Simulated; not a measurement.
Reactions of `NC(F)=C=O`.

Isolated molecules relaxed with PBE0-D4/def2-TZVP; ΔE leaves out vibrations. CCSD(T)/CBS is the MP2 limit (def2-TZVPP, def2-QZVPP) plus CCSD(T) − MP2 in def2-TZVPP, frozen cores. This one scheme is used for every species, atoms too. Functionals use def2-TZVPP. No spin–orbit coupling; open shells (•) take unrestricted orbitals. Spin–orbit coupling would lower the free atoms: a little for C, F, O. One conformer a species, not always the lowest.

```json
{"reaction": "`NC(F)=C=O` + H₂ → `NC=C=O` + H–F", "ωB97X-V (kcal/mol)": "-25.1", "LDA (SPW92) (kcal/mol)": "-21.1", "MP2/CBS(def2) (kcal/mol)": "-30.8", "CCSD(T)/CBS(def2) (kcal/mol)": "-29.1"}
{"reaction": "`NC(F)=C=O` + H₂O → `O=C=C(O)F` + NH₃", "ωB97X-V (kcal/mol)": "9.4", "LDA (SPW92) (kcal/mol)": "10.4", "MP2/CBS(def2) (kcal/mol)": "11.8", "CCSD(T)/CBS(def2) (kcal/mol)": "10.3"}
{"reaction": "`NC(F)=C=O` → `FC1=NCO1`", "ωB97X-V (kcal/mol)": "-5.1", "LDA (SPW92) (kcal/mol)": "-2.6", "MP2/CBS(def2) (kcal/mol)": "-4.4", "CCSD(T)/CBS(def2) (kcal/mol)": "-3.8"}
{"reaction": "`NC(F)=C=O` + CH₄ → `CC(N)=C=O` + H–F", "ωB97X-V (kcal/mol)": "-10.7", "LDA (SPW92) (kcal/mol)": "-9.3", "MP2/CBS(def2) (kcal/mol)": "-17.9", "CCSD(T)/CBS(def2) (kcal/mol)": "-15.2"}
{"reaction": "`NC(F)=C=O` → `N=C(F)C=O`", "ωB97X-V (kcal/mol)": "-19.5", "LDA (SPW92) (kcal/mol)": "-12.1", "MP2/CBS(def2) (kcal/mol)": "-19.6", "CCSD(T)/CBS(def2) (kcal/mol)": "-20.8"}
{"reaction": "`NC(F)=C=O` + H₂ → `O=C=CF` + NH₃", "ωB97X-V (kcal/mol)": "-13.2", "LDA (SPW92) (kcal/mol)": "-7.5", "MP2/CBS(def2) (kcal/mol)": "-14.5", "CCSD(T)/CBS(def2) (kcal/mol)": "-15.1"}
{"reaction": "`NC(F)=C=O` → 2 C• + F• + 2 H• + N• + O•", "ωB97X-V (kcal/mol)": "700.5", "LDA (SPW92) (kcal/mol)": "852.2", "MP2/CBS(def2) (kcal/mol)": "723.7", "CCSD(T)/CBS(def2) (kcal/mol)": "694.2"}
```

Largest T1 diagnostic: 0.016, for `O=C=C(O)F`.

Wall times of runs on species here (2 to 10 atoms): PBE0-D4/def2-TZVPP single point (12 runs), 0.05 to 3.8 s each; CCSD(T)/def2-QZVPP single point (5 runs), 0.15 to 10 s each; wB97X-V/def2-TZVPP single point (12 runs), 0.15 to 11 s each; MP2/def2-QZVPP single point (7 runs), 4.6 to 33 s each; CCSD(T)/def2-TZVPP single point (12 runs), 0.1 s to 3.3 min each; PBE0-D4/def2-TZVP vibrational analysis (12 runs), 0.15 s to 3.2 min each. They ran on 2 threads of various AMD EPYC and Arm Neoverse processors (where recorded). Some hosts were shared with other jobs. The program was a development build.
